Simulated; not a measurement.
# Molecular dynamics of Al2H4

input.yaml

```yaml
crystal:
  periodic: [false, false, false]
  atoms:
    - { symbol: Al, position_ang: [-0.559699, -0.842021, -0.653719] }
    - { symbol: Al, position_ang: [0.58553, 1.199469, 0.056877] }
    - { symbol: H, position_ang: [-2.107053, -0.998381, -0.255642] }
    - { symbol: H, position_ang: [0.359, -2.13176, -0.92108] }
    - { symbol: H, position_ang: [0.439296, 0.129406, 1.353257] }
    - { symbol: H, position_ang: [1.325026, 2.579386, 0.374006] }
basis:
  gaussian: { orbitals: def2-SVP }
hamiltonian:
  xc: pbe
  dispersion: d4
md:
  timestep: 0.5
  n_steps: 200
  ensemble: nve
  temperature: 100.0
  initial_velocities: maxwell_boltzmann
  seed: 11408
```

Launched with:

```bash
$ dft run input.yaml --threads 1 --pin off --max-ram 2048MiB --backend cpu --events-out ev --progress --plain --runs-dir out
```

It starts at the highest image of a converged band. Of that band: The profile has 2 maxima (images 2, 5) with wells between them (image 3): this band takes more than one step, which may be the mechanism or a detour left from its start path. A vibrational analysis at the climbing image gives one clearly imaginary mode, 358i cm⁻¹: a first-order saddle point.

Output, in part (step lines, the closing report, with atoms numbered from 0):

```
md step     0: t =     0.00 fs  T =   100.0 K  F+E_penalty+E_count = -13245.17483751 eV  E_kin = 0.051704 eV  conserved = -13245.12313351 eV  (22 SCF iters)
md step     1: t =     0.50 fs  T =    98.8 K  F+E_penalty+E_count = -13245.17419920 eV  E_kin = 0.051072 eV  conserved = -13245.12312689 eV  (25 SCF iters)
md step     2: t =     1.00 fs  T =    95.3 K  F+E_penalty+E_count = -13245.17236515 eV  E_kin = 0.049252 eV  conserved = -13245.12311276 eV  (20 SCF iters)
md step     3: t =     1.50 fs  T =    89.9 K  F+E_penalty+E_count = -13245.16955100 eV  E_kin = 0.046458 eV  conserved = -13245.12309321 eV  (20 SCF iters)
md step     4: t =     2.00 fs  T =    83.1 K  F+E_penalty+E_count = -13245.16606053 eV  E_kin = 0.042990 eV  conserved = -13245.12307066 eV  (19 SCF iters)
md step     5: t =     2.50 fs  T =    75.8 K  F+E_penalty+E_count = -13245.16224749 eV  E_kin = 0.039200 eV  conserved = -13245.12304755 eV  (19 SCF iters)
md step     6: t =     3.00 fs  T =    68.6 K  F+E_penalty+E_count = -13245.15847666 eV  E_kin = 0.035451 eV  conserved = -13245.12302612 eV  (19 SCF iters)
md step     7: t =     3.50 fs  T =    62.0 K  F+E_penalty+E_count = -13245.15508770 eV  E_kin = 0.032079 eV  conserved = -13245.12300836 eV  (20 SCF iters)
[... lines left out ...]
Total energy: -13245.21230033 eV, -486.7525741097 hartree
Atom 0 at    -0.607279    -0.951158    -0.726522 Å, force     0.280355     0.742880     0.120607 eV/Å
Atom 1 at     0.646191     1.239013     0.238978 Å, force    -0.362635    -0.491961    -0.373452 eV/Å
Atom 2 at    -2.200107    -0.688392    -0.885647 Å, force     0.078759    -0.160539     0.075150 eV/Å
Atom 3 at     0.082644    -2.015568    -1.731171 Å, force    -0.034671    -0.010574     0.197660 eV/Å
Atom 4 at     1.229792     2.152188     1.436634 Å, force    -0.047053    -0.252596     0.007527 eV/Å
Atom 5 at     0.553790     1.993252    -1.194910 Å, force     0.085244     0.172789    -0.027492 eV/Å
Dipole moment:     0.068624    -0.142138     0.225174 e Å
```

The steps, from the saved trajectory:

| time (fs) | T (K) | potential energy less start (eV) | conserved less start (meV/atom) |
| --- | --- | --- | --- |
| 0.0 | 100 | 0.000 | 0.00 |
| 3.0 | 69 | 0.016 | 0.02 |
| 6.0 | 54 | 0.024 | 0.02 |
| 9.0 | 72 | 0.014 | 0.00 |
| 12.0 | 40 | 0.031 | 0.02 |
| 15.0 | 28 | 0.037 | 0.02 |
| 18.0 | 55 | 0.023 | 0.00 |
| 21.0 | 33 | 0.035 | 0.02 |
| 24.0 | 32 | 0.035 | 0.02 |
| 27.0 | 63 | 0.019 | 0.00 |
| 30.0 | 46 | 0.028 | 0.02 |
| 33.0 | 48 | 0.027 | 0.02 |
| 36.0 | 82 | 0.009 | 0.00 |
| 39.0 | 73 | 0.014 | 0.02 |
| 42.0 | 93 | 0.004 | 0.02 |
| 45.0 | 144 | -0.023 | 0.00 |
| 48.0 | 154 | -0.028 | 0.02 |
| 51.0 | 192 | -0.048 | 0.02 |
| 54.0 | 265 | -0.085 | 0.00 |
| 57.0 | 300 | -0.103 | 0.02 |
| 60.0 | 375 | -0.142 | 0.02 |
| 63.0 | 483 | -0.198 | 0.00 |
| 66.0 | 545 | -0.230 | 0.01 |
| 69.0 | 610 | -0.264 | 0.01 |
| 72.0 | 674 | -0.297 | -0.01 |
| 75.0 | 656 | -0.287 | 0.01 |
| 78.0 | 632 | -0.275 | 0.01 |
| 81.0 | 620 | -0.269 | 0.00 |
| 84.0 | 547 | -0.231 | 0.01 |
| 87.0 | 462 | -0.187 | 0.02 |
| 90.0 | 406 | -0.158 | 0.00 |
| 93.0 | 307 | -0.107 | 0.01 |
| 96.0 | 221 | -0.062 | 0.02 |
| 99.0 | 186 | -0.044 | 0.01 |

All steps were run. The conserved energy stayed within 0.027 meV per atom of its start (net change 0.004 meV per atom), so the integration is sound. The system heated up, since it started high on the potential surface and ran downhill. A run of 0.1 ps of so small a system gives no equilibrium averages. The orbitals stay closed-shell, which can raise the energy where a bond breaks towards radicals; this wasn't checked here.

The step under study would form Al1–H5 and break Al2–H5. These pairs go: Al1–H5 2.44 → 4.21 Å, Al2–H5 1.69 → 1.62 Å. In the last frame they stand as before the step (other bonds may differ from the relaxed reactants and products). It ends as one piece, Al2H4. Pairs count as bonded within 1.25 times the sum of covalent radii (0.12 Å more for H–H).

Last frame:

```xyz
6
Properties=species:S:1:pos:R:3
Al -0.607 -0.951 -0.727
Al 0.646 1.239 0.239
H -2.200 -0.688 -0.886
H 0.083 -2.016 -1.731
H 1.230 2.152 1.437
H 0.554 1.993 -1.195
```

The run took 5.5 min on 1 thread of Arm Neoverse N1 (shared host), peak memory 0.098 GiB.
